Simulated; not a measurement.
Isomers of C₄H₇NO, relaxed with PBE0-D4/def2-TZVP; electronic energies, one conformer each and not always the lowest. Functionals use def2-TZVPP; CBS adds triple-zeta CCSD(T) − MP2 to the MP2 limit of def2-TZVPP and def2-QZVPP.

Problem. Order them by energy at frozen-core CCSD(T)/CBS, lowest first. (Best estimate.)
A. `CC1=NCCO1`
B. `CN(C)C#CO`
C. `CC1C=NCO1`
D. `O=C1CCCN1`
E. `CCOCC#N`
F. `CC1(O)C=NC1`

Solution. D (0.0 kJ/mol), A (76.3 kJ/mol), C (121.7 kJ/mol), E (139.5 kJ/mol), F (199.8 kJ/mol), B (339.4 kJ/mol).

Problem. How do B2PLYP, MP2/CBS(def2), HF/CBS(def2), ωB97M-V place them (kJ/mol, against `O=C1CCCN1`)? (Best estimate.)

Solution. The calculation gave: 
| isomer | B2PLYP | MP2/CBS(def2) | HF/CBS(def2) | ωB97M-V |
| --- | --- | --- | --- | --- |
| `CC1C=NCO1` | 128.3 | 132.2 | 123.8 | 128.9 |
| `CC1=NCCO1` | 79.2 | 84.1 | 78.2 | 81.3 |
| `CC1(O)C=NC1` | 214.9 | 208.3 | 223.0 | 210.1 |
| `CCOCC#N` | 136.5 | 145.2 | 127.8 | 150.8 |
| `CN(C)C#CO` | 331.8 | 340.2 | 340.0 | 344.5 |

Wall times of runs on species here: CCSD(T)/def2-TZVPP single point (6 runs), 15 s to 6.4 min each. They ran on 2 to 4 threads of various AMD EPYC, Arm Neoverse and Intel Xeon processors (where recorded), plus one NVIDIA H100 GPU for one of the runs. Some shared hosts and GPUs; development build.
